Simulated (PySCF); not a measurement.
One ligand changed at a time: Mo(CO)5L. Isolated molecules, 0 K electronic values unless said otherwise. One relaxed conformer stands for each flexible species; it need not be the lowest. Multiplicities are imposed; where one is given, others were not computed. Strings in code marks are SMILES.

These are PBE-D3(BJ)/def2-TZVP // BP86-D3(BJ)/def2-SVP (PySCF) values and carry that method's errors. All candidates: neutral, multiplicity 1. 

```yaml
HOMO–LUMO gap: 7.60 eV
HOMO: -8.01 eV
LUMO: -0.41 eV
```

Say which member has these values.
(A) `CC#N`
(B) [Mo(CO)5(N2)]
(C) `CSC`
(D) `C=C`

A, `CC#N`. The others give `CSC`: 4.95 eV, -5.05 eV, -0.10 eV; [Mo(CO)5(N2)]: 3.20 eV, -6.33 eV, -3.13 eV; `C=C`: 5.66 eV, -6.70 eV, -1.04 eV
